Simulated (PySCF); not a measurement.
**Löwdin shares of the frontier orbitals**

C5H9P.
Structure used (GFN2-xTB), in Å, numbered top down from 1:
```
atom  x, y, z in Å
C1    -2.2066    1.4906   -0.0918
C2    -1.2494    0.6026    0.1704
C3    -1.4895   -0.5778    1.0576
P4     0.3702    0.9175   -0.6229
C5     1.3336   -0.3509   -0.0999
C6     2.7582   -0.4812   -0.5178
H7    -2.0271    2.3387   -0.7320
H8    -3.1991    1.4038    0.3218
H9    -0.8194   -0.5551    1.9168
H10   -1.3190   -1.5068    0.5140
H11   -2.5162   -0.5712    1.4184
H12    0.9773   -1.1300    0.5601
H13    2.9189   -1.4285   -1.0358
H14    3.0499    0.3319   -1.1786
H15    3.4136   -0.4755    0.3551
```

The calculation used TDDFT B3LYP/def2-SVPD, vertical, gas phase, core orbitals frozen in the response in PySCF 2.14.0, density-fitted response routines.

Frontier orbitals with the atoms that hold most of them (Löwdin shares over 4%, at most four atoms; ? is withheld):

```csv
orbital,ε (eV),atoms
HOMO-3,-9.19,"P4 21%, C5 17%, C2 15%, C6 12%"
HOMO-2,-8.05,"C2 29%, C1 23%, P4 16%, C3 10%"
HOMO-1,-7.21,?
HOMO,?,?
LUMO,-1.62,"C5 30%, P4 30%, C1 15%, C2 10%"
LUMO+1,0.30,"C2 30%, P4 21%, C1 20%, H7 7%"
LUMO+2,0.43,"C6 16%, C5 14%, C3 14%, P4 8%"
```

(1) Which atoms hold the HOMO, and with what shares?

(2) Which atoms hold the HOMO-1, and with what shares?

(3) What is the HOMO energy, and the HOMO–LUMO gap?

Results:

(1) C5 (bonded to C, P and H) 31%; P4 (bonded to 2 C) 24%; C1 (bonded to C and 2 H) 15%; C2 (bonded to 2 C and P) 12%. By element: carbon 58% or more, phosphorus 24%.

(2) P4 (bonded to 2 C) 60%; C2 (bonded to 2 C and P) 14%; C5 (bonded to C, P and H) 13%; C3 (bonded to C and 3 H) 5%. By element: phosphorus 60%, carbon 31% or more.

(3) ε(HOMO) = -6.41 eV; the gap is 4.79 eV (0.1760 hartree).

The HOMO–LUMO gap is 4.79 eV. Where does the response calculation put the lowest singlet, and from which orbitals?

S1 is at 4.48 eV (f = 0.0056), 0.31 eV below the gap, made of HOMO-1→LUMO (99%). Its leading pair isn't HOMO and LUMO; the energies of that pair differ by 5.59 eV. Without the coupling terms of the response equations the lowest excitation would equal the gap.

Give energy, strength and leading configuration of S1, S2 and S8, and follow the Löwdin shares of the leading atoms from the occupied to the empty orbital.

- S1 (4.48 eV, f 0.0056), HOMO-1→LUMO (99%): P4 60% → 30%, C2 14% → 10%, C5 13% → 30%
- S2 (4.82 eV, f 0.383), HOMO→LUMO (94%): C5 31% → 30%, P4 24% → 30%
- S8 (6.48 eV, f 0.0073), HOMO-1→LUMO+1 (95%): P4 60% → 21%, C2 14% → 30%

Löwdin shares depend on the basis, the more so with diffuse functions.

On one thread, Arm Neoverse N1 (aarch64), no GPU, shared host with 64 logical CPUs at a one-minute load of 26, this took 40 s and 0.79 GiB of memory at its peak.

One conformer stands for the species.
